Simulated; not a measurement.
Species: NH, charge 0, triplet. NH (SMILES [NH], triplet).
B3LYP-D3(BJ)/def2-TZVP minimum from the program:
```xyz
2

N      0.0000     0.0000    -0.1302
H      0.0000     0.0000     0.9116
```
Charge 0, spin multiplicity 3.

Property: enthalpy of formation at 298 K (by atomisation, with harmonic B3LYP-D3(BJ) thermal terms and the atoms' measured values of the G2/97 table; no spin-orbit terms), in kcal/mol. Radicals and triplets start from unrestricted determinants; spin-orbit coupling is neglected. Correlated methods leave the cores frozen. Rows without X2C or -DK are non-relativistic. CBS(X,Y): correlation extrapolated as X^-3, Hartree-Fock from the larger set (Q,5: extrapolated as (X+1)exp(-9√X)). A bracket is a step between two methods taken in the basis named. 'core' is core correlation in cc-pwCVTZ, 'X2C' scalar relativity in cc-pVTZ-DK, both at CCSD(T). Full CI freezes restricted core orbitals, also for open shells; the composite that ends in it estimates full CI at the basis-set limit. Where a partner has so few electrons that a lower coupled-cluster level is exact, that level stands in.

Compared with CCSD(T)/CBS(cc-pVQZ,cc-pV5Z) + [CCSDT(Q) - CCSD(T)]/cc-pV5Z + [FCI - CCSDT(Q)]/cc-pVTZ + core + X2C: 85.7 kcal/mol.

Costs are rough ratios of core time, to one figure, on one kind of shared machine, summed over the single points of the molecules; atoms, geometries and frequencies are left out. The first row took roughly 4 core seconds; short runs hold start-up time.

| level | program | cost relative to the first row | error (kcal/mol) |
|---|---|---|---|
| CCSD(T)/CBS(cc-pVTZ,cc-pVQZ) | unnamed code | 1 | 0.3 |
| CCSD(T)/CBS(cc-pVTZ,cc-pVQZ) + core + X2C | unnamed code | 2 | 0.3 |
| CCSDT(Q)/cc-pVTZ | unnamed code | 4 | 3.8 |
| CCSD(T)/CBS(cc-pVQZ,cc-pV5Z) + [CCSDT(Q) - CCSD(T)]/cc-pVDZ + core + X2C | unnamed code | 7 | 0.0 |
| CCSD(T)/CBS(cc-pVQZ,cc-pV5Z) + [CCSDT(Q) - CCSD(T)]/cc-pVTZ + core + X2C | unnamed code | 10 | 0.1 |
| CCSD(T)/CBS(cc-pVQZ,cc-pV5Z) + [CCSDT(Q) - CCSD(T)]/cc-pVQZ + [FCI - CCSDT(Q)]/cc-pVDZ + core + X2C | unnamed code | 30 | 0.0 |
| CCSD(T)/CBS(cc-pVQZ,cc-pV5Z) + [CCSDT(Q) - CCSD(T)]/cc-pVQZ + [CCSDTQ - CCSDT(Q)]/cc-pVTZ + core + X2C | unnamed code | 90 | 0.1 |

The dearest row costs roughly 90 times the first. Costs within a factor of two don't rank. The table holds for this case alone.
